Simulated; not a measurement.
Breaking the C1–Cl2 bond in CCl (multiplicity 2 held). Energies count from the point at 1.656 Å.


Signs of static correlation in cc-pV(D+d)Z, from runs.

```tsv
R (Å)	T1 of restricted CCSD	⟨S²⟩ of UHF	largest double amplitude of restricted CCSD
1.325	0.018	0.762	0.080
1.491	0.022	0.762	0.085
1.656	0.026	0.761	0.079
1.822	0.030	0.761	0.076
1.988	0.033	0.765	0.107
2.236	0.038	[?]	0.156
2.484	[?]	1.465	0.214
2.899	0.116	1.679	0.299
3.313	0.255	1.739	0.163
3.810	0.345	1.758	0.108
4.472	0.391	1.763	0.130
5.300	0.401	1.763	0.130
6.625	0.393	1.763	0.130
```

What belongs in the gaps?


- 2.236, ⟨S²⟩ of UHF: 1.100
- 2.484, T1 of restricted CCSD: 0.047

Doubts at one or more of the structures used: a restricted determinant that unrestricted orbitals would lower (RO-CCSD(T)/cc-pV(D+d)Z); other coupled-cluster roots lie near (RO-CCSD(T)/cc-pV(D+d)Z); T1 above 0.05 (RO-CCSD(T)/cc-pV(D+d)Z, U-CCSD(T)/cc-pV(D+d)Z); a spin-contaminated determinant (U-CCSD(T)/cc-pV(D+d)Z); the program's own flag: other amplitudes (U-CCSD(T)/cc-pV(D+d)Z).
